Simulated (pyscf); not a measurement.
Structures and frequencies: ωB97X-D3(BJ)/def2-SVP in PySCF. MP2 and CC: frozen core, UHF for open shells. ΔMP2 is the change of the MP2 total energy from the triple- to the quadruple-zeta basis.

Question: For the elementary gas-phase step H₂N–SiH₃ + SiH₂ [singlet] -> SiH₄ + HN=SiH₂ (singlet surface; N–Si, H–N broken, H–Si, N–Si formed), what barrier and reaction energy does CCSD(T)/def2-TZVPP + ΔMP2(QZVPP) give, measured from the separated reactants?

Answer: ΔE‡ = 112.7 kJ/mol, ΔE = -19.4 kJ/mol. Zero-point energy shifts the barrier by 0.0 kJ/mol. It is a concerted two-bond exchange, with an imaginary mode of 881i cm⁻¹. On the reactant side the descent ends in an adduct with a N–Si contact (not fully relaxed), 132.0 kJ/mol under the separated species and 274.8 kJ/mol under the saddle at ωB97X-D3(BJ)/def2-TZVP. What is counted as formed (N–Si) is already present as a longer contact in the reactant adduct; forming that adduct is a step of its own. At ωB97X-D3(BJ)/def2-TZVP the barrier from the zero used here is 142.9 kJ/mol. HN=SiH₂ lies 76.0 kJ/mol over its isomer H₂N–SiH: [singlet] (electronic energy, ωB97M-D3(BJ)/def2-TZVP). One saddle was located; it need not be the lowest between these sides. A restricted solution here is unstable towards spin polarisation, so biradical character is likely and single-reference numbers are less safe. The CCSD(T) − MP2 part came from the unnamed code, without density fitting, on the same reference.
